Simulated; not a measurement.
Job for the program: R-B3LYP/def2-TZVPPD on PH3 (SMILES P) with ghost functions, monomers drawn apart or pushed together. Files ending in .json are basis or fitting sets from the Basis Set Exchange.

Input:
```yaml
crystal:
  periodic: [false, false, false]
  atoms:
    - {symbol: P, position_ang: [-0.36015277, 0.22824267, -0.07538392]}
    - {symbol: H, position_ang: [0.78130393, -0.17925121, 0.66057054]}
    - {symbol: H, position_ang: [0.36734412, 1.17819255, -0.83874835]}
    - {symbol: H, position_ang: [-0.74946775, 1.18355776, 0.89774846]}
basis:
  gaussian:
    orbitals: def2-TZVPPD.json
    ghost_atoms:
      - {symbol: Si, position_ang: [0.65649752, 0.84777091, 3.63559976]}
      - {symbol: Si, position_ang: [-0.82882198, -0.96556906, 3.57366630]}
      - {symbol: H, position_ang: [0.00268640, 2.07265142, 3.11555973]}
      - {symbol: H, position_ang: [1.85780915, 0.56498749, 2.81429883]}
      - {symbol: H, position_ang: [1.08584913, 1.09696673, 5.03377086]}
      - {symbol: H, position_ang: [-2.01360347, -0.68096391, 4.41932200]}
      - {symbol: H, position_ang: [-0.16177967, -2.18719413, 4.08607438]}
      - {symbol: H, position_ang: [-1.28940864, -1.22524459, 2.18856085]}
hamiltonian:
  xc: {name: B3LYP}
scf: {lower_state_search: off}
```

It printed:

```
Functional definition: B3LYP
[...]
these checks for a lower state are left out or cut short: stability, starts, cluster_reference, orbital_swaps, neighbouring_geometries, increment
integrals: 0.29 GiB planned
1428 factors; their error is unknown
mean field: 1.31 GiB planned
mean field evaluation 1: about -9337.7862 eV, gradient 1.3e1 eV
mean field evaluation 2: about -9338.0690 eV, gradient 1.0e1 eV
mean field evaluation 4: about -9338.3366 eV, gradient 3.6e-1 eV
mean field evaluation 8: about -9338.3458 eV, gradient 3.8e-3 eV
mean field -9338.34583862 eV, -343.1778798110 hartree, gradient 2.2e-6 eV, S^2 0.000000; 0 other end points of the search recorded, 0 dependent functions left out
reference -9338.34606643 eV, -343.1778881830 hartree; 9, 9 occupied and 288, 288 virtual orbitals, 1428 factors
Total energy: -9338.34606643 eV, -343.1778881830 hartree
Checks for a lower state left out: stability, starts, cluster_reference, orbital_swaps, neighbouring_geometries, increment
```

The calculation finished and met its thresholds.

Cost: about 8 core-seconds (a rough figure).
